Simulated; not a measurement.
Start from `C=NC(C)(O)F` and change one atom or group to get `C=NC(C)(N)F`.

PBE0-D4/def2-TZVP geometries, multiplicity 1. Each molecule was computed in one conformer, which needn't be the lowest.

```json
{"property": "HOMO energy (PBE/def2-TZVPP) / eV", "`C=NC(C)(O)F`": "-6.33"}
{"property": "LUMO energy (B3LYP/def2-TZVPP) / eV", "`C=NC(C)(O)F`": "-0.97"}
{"property": "HOMO–LUMO gap (PBE0/def2-TZVPP) / eV", "`C=NC(C)(O)F`": "7.20"}
{"property": "size of the dipole moment (B3LYP/def2-TZVPP) / D", "`C=NC(C)(O)F`": "1.50"}
{"property": "HOMO energy (B3LYP/def2-TZVPP) / eV", "`C=NC(C)(O)F`": "-7.67"}
{"property": "LUMO energy (ωB97M-V/def2-TZVPP) / eV", "`C=NC(C)(O)F`": "1.53"}
```

Q: What does the change do to each property? (An estimate is asked.)

A: the program gave:
```csv
property,`C=NC(C)(N)F`,shift
HOMO energy (PBE/def2-TZVPP) / eV,-6.19,0.14
LUMO energy (B3LYP/def2-TZVPP) / eV,-0.84,0.13
HOMO–LUMO gap (PBE0/def2-TZVPP) / eV,7.12,-0.08
size of the dipole moment (B3LYP/def2-TZVPP) / D,1.39,-0.11
HOMO energy (B3LYP/def2-TZVPP) / eV,-7.43,0.24
LUMO energy (ωB97M-V/def2-TZVPP) / eV,1.65,0.12
```

With PBE0 the HOMO rises by 0.22 eV and the LUMO rises by 0.13 eV, so the gap narrows by about 0.09 eV. PBE moves the HOMO by 0.14 eV and ωB97M-V by 0.22 eV. Dipoles are sizes alone; their direction can turn.

B3LYP here is the variant with VWN-RPA as its local correlation; programs differ in this.

Positive LUMOs are unbound, so they and the gaps depend on the basis.

Wall-clock times of runs on species here (12 to 13 atoms): PBE0-D4/def2-TZVPP single point (2 runs), 2.5 to 3.8 s each; B97M-V/def2-TZVPP single point, 6 s; wB97M-V/def2-TZVPP single point (2 runs), 7 to 14 s each; PBE0-D4/def2-TZVP relaxation (2 runs), 34 to 66 s each; PBE0-D4/def2-TZVP vibrational analysis, 2.4 min. They ran on 4 threads of Arm Neoverse V1 (where recorded). Some hosts were shared, so the times are rough. The program was a development build.
